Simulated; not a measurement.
```yaml
crystal:
  periodic: [false, false, false]
  atoms:
    - {symbol: Mg, position_ang: [0.015136, -0.066901, -0.002979]}
    - {symbol: O, position_ang: [-0.168634, 0.497202, 1.940977]}
    - {symbol: H, position_ang: [-0.514475, 0.447784, 2.636297]}
    - {symbol: O, position_ang: [0.360902, -0.520853, -1.716467]}
    - {symbol: H, position_ang: [0.384109, -0.668591, -2.682248]}
basis:
  gaussian: {orbitals: ANO-RCC-VTZP, nuclear_model: gaussian}
hamiltonian: {xc: {name: r2SCAN50}}
scf: {omitted_lower_state_checks: [starts]}
relax: {f_tol: 0.001, max_steps: 1}
output: {forces: true}
```

```sh
$ dft run in.yaml --threads 4 --pin off --events-out ev --progress --plain --max-ram 3916MiB
```

Shortened log:

```
Functional definition: r2SCAN50
1023 factors; their error is unknown
mean field evaluation 1: about -9570.4815 eV, gradient 7.8e1 eV
mean field evaluation 2: about -9559.4054 eV, gradient 1.1e2 eV
mean field evaluation 4: about -9580.5641 eV, gradient 2.9e0 eV
mean field evaluation 8: about -9580.6236 eV, gradient 2.5e-2 eV
mean field -9580.62360796 eV, -352.0814236128 hartree, gradient 6.7e-5 eV, S^2 0.000000; 0 other end points of the search recorded, 0 dependent functions left out
reference -9580.62362385 eV, -352.0814241965 hartree; 15, 15 occupied and 107, 107 virtual orbitals, 1023 factors
relax step   1: F+E_penalty+E_count = -9580.62360796 eV  Δ(F+E_penalty+E_count) = +0.000e0 eV  max|allowed force component| = 1.908e1 eV/Å  Δτ_max = 0.0000 Å  (23 SCF iters, accepted)
Error: geometry relaxation did not converge after 1 steps: max|allowed force component| = 1.91e1 eV/Å (threshold 1.0e-3). Raise `relax.max_steps` over both its present limit and 1, loosen `relax.f_tol`, or start from a geometry closer to equilibrium. Where this run's directory can be resumed (`checkpoint.write`), a resume goes on for up to `relax.max_steps` more
```

(1) What is wrong with this run?

Results:

(1) The relaxation is allowed too few steps for its threshold. The SCF steps converged, but the relaxation ran out of steps.

Timing: the calculation behind this (5 atoms in its input) lasted 4.1 s of wall time on 4 threads of Arm Neoverse N1. The host was shared, so the time is rough. The program was a development build.
